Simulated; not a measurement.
**How the width of the whole s-p valence band of 2H-SiC moves with the method**

No measured width is used here.

```tsv
level (code)	value (eV)	cell (Å³/atom)
LDA	15.49	10.34
PBE	15.58	10.34
PBEsol-D3(BJ)	?	10.16
r²SCAN+rVV10	16.39	10.31
HSE06-D3(BJ)	?	10.06
LC-ωPBE	18.87	10.34
Hartree–Fock	21.70	10.34
```

Q: Fill in the missing entries.

A: 
- PBEsol-D3(BJ), value (eV): 15.72
- HSE06-D3(BJ), value (eV): 17.39

Widths are read from band energies on the run's k points.  Values are at the measured cell; PBEsol-D3(BJ) at the level's own relaxed cell; r²SCAN+rVV10 at the level's own relaxed cell; HSE06-D3(BJ) at the level's own relaxed cell. Cutoffs and k meshes differ between the levels. The program's density-functional and Hartree–Fock values are scalar-relativistic unless marked +SOC, with PAW data made under PBE.
